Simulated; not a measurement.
**Which is lower?**

Two isomers of C3H2F, doublet, relaxed at PBE0-D4/def2-TZVP (vibrations not checked).

A:

C1  (-0.585, 0.951, -0.044)
C2  (0.133, -0.216, 0.010)
C3  (0.767, -1.247, 0.058)
F4  (1.434, -2.330, 0.109)
H5  (-0.889, 1.369, -0.996)
H6  (-0.860, 1.474, 0.863)
(Å)

B:

```xyz
6
angstrom
C -0.3833 0.9453 0.0747
C -0.0221 -0.1817 0.3636
C 0.3580 -1.4438 0.7159
F 1.2957 -2.0793 0.0133
H -0.0404 -2.0106 1.5452
H -0.6965 1.9299 -0.1805
```

Computed with an electronic-structure code (basis: def2-TZVPP); correlated methods freeze the cores; orbitals are unrestricted. B3LYP uses VWN-RPA correlation.

Q: Which structure is lower at CCSD(T), and by how much? (To be estimated.)

A: By the calculation: B, by 0.596 eV (electronic energy, against the other). By their contacts, A is C₃H₂F ([CH2][C][C][F]) and B is C₃H₂F ([CH][C][CH][F]).

All methods give the same order:

```
   method  E(B) − E(A) (eV)
   PBE-D4            -0.526
r2SCAN-D4            -0.566
  PBE0-D4            -0.525
 B3LYP-D4            -0.577
  wB97M-V            -0.583
       HF            -0.626
      MP2            -0.468
     CCSD            -0.592
  CCSD(T)            -0.596
```

The T1 diagnostic stays at or below 0.033. ⟨S²⟩ of the unrestricted Hartree–Fock references: 0.90 to 0.97 (a pure state has 0.75). The unrestricted reference is spin-contaminated, which hurts MP2 most.

Labels in which every atom is bracketed show which atoms are joined, not bond orders.

Time and hardware: 12 timed runs behind this (inputs of 6 atoms) needed 1.8 s to 1.7 min of wall time each (median 3.8 s), on 2 threads of Arm Neoverse V1 or Arm Neoverse V2. Of these: PBE-D4/def2-TZVPP (2 runs), 1.8 to 2.2 s each; CCSD(T)/def2-TZVPP (2 runs), 85 s to 1.7 min each. Each time covers all that its run computed. The hosts were shared, so the times are rough. The program was a development build.
